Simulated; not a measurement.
A nudged elastic band was laid between two geometries of AlFH$_{2}$ (4 atoms, charge 0, multiplicity 1).

Level of theory: RKS r2SCAN-D4/def2-SVP.

```
movable images  : 7
climbing image  : yes
spring          : 5.0 eV/Å²
optimiser       : quadratic models (default)
start path      : through a guess of the saddle point
force threshold : 0.03 eV/Å
iteration limit : 60
end points      : relaxed
```

Initial state:

```xyz
4
Properties=species:S:1:pos:R:3
Al 0.402 0.000 0.173
F 0.445 0.000 1.840
H 1.791 0.000 -0.578
H -1.025 0.000 -0.504
```

Final state:

```xyz
4
Properties=species:S:1:pos:R:3
Al 0.001 0.000 -0.895
F 1.078 0.000 1.108
H 1.952 0.000 0.772
H -1.420 0.000 -0.054
```

**Question.** Which bonds break or form, and what moves?

**Answer.** Bonds broken: Al1–F2, Al1–H3. Bonds formed: F2–H3. AlFH2 becomes AlH + FH.

**Question.** Give the energies along the band, and the barrier.

**Answer.** The run converged. The highest image is number 5 of 0 to 8, 3.35 eV above the first end and 0.26 eV above the last; the last end lies 3.10 eV above the first. A vibrational analysis at the climbing image gives one clearly imaginary mode, 1019i cm⁻¹: a first-order saddle point. The orbitals stay closed-shell, which can raise the energy where a bond breaks towards radicals; this wasn't checked here.

```json
{"image": "0", "path coordinate (Å)": "0.00", "energy (eV)": "0.00", "Al1–F2 (Å)": "1.67", "Al1–H3 (Å)": "1.58", "F2–H3 (Å)": "2.77"}
{"image": "1", "path coordinate (Å)": "0.30", "energy (eV)": "0.18", "Al1–F2 (Å)": "1.66", "Al1–H3 (Å)": "1.57", "F2–H3 (Å)": "2.49"}
{"image": "2", "path coordinate (Å)": "0.61", "energy (eV)": "0.76", "Al1–F2 (Å)": "1.66", "Al1–H3 (Å)": "1.57", "F2–H3 (Å)": "2.18"}
{"image": "3", "path coordinate (Å)": "0.91", "energy (eV)": "1.73", "Al1–F2 (Å)": "1.70", "Al1–H3 (Å)": "1.58", "F2–H3 (Å)": "1.84"}
{"image": "4", "path coordinate (Å)": "1.22", "energy (eV)": "2.83", "Al1–F2 (Å)": "1.80", "Al1–H3 (Å)": "1.63", "F2–H3 (Å)": "1.50"}
{"image": "5", "path coordinate (Å)": "1.52", "energy (eV)": "3.35", "Al1–F2 (Å)": "1.94", "Al1–H3 (Å)": "1.75", "F2–H3 (Å)": "1.17"}
{"image": "6", "path coordinate (Å)": "1.77", "energy (eV)": "3.21", "Al1–F2 (Å)": "2.11", "Al1–H3 (Å)": "1.98", "F2–H3 (Å)": "0.99"}
{"image": "7", "path coordinate (Å)": "2.01", "energy (eV)": "3.12", "Al1–F2 (Å)": "2.24", "Al1–H3 (Å)": "2.28", "F2–H3 (Å)": "0.95"}
{"image": "8", "path coordinate (Å)": "2.25", "energy (eV)": "3.10", "Al1–F2 (Å)": "2.27", "Al1–H3 (Å)": "2.57", "F2–H3 (Å)": "0.94"}
```

**Question.** What is the geometry of the highest image?

**Answer.** 
```xyz
4
Properties=species:S:1:pos:R:3:forces:R:3
Al 0.251 0.000 -0.489 0.00 0.00 0.00
F 0.975 0.000 1.313 0.00 0.00 0.00
H 1.744 0.000 0.433 0.00 0.00 0.00
H -1.358 0.000 -0.326 0.00 0.00 0.00
```

**Question.** What are the harmonic wavenumbers there?

**Answer.** 1019i, 471, 489, 666, 1700, 1812 cm⁻¹.

The run took 84 s on 1 thread of Arm Neoverse V1 (shared host), peak memory 0.087 GiB.
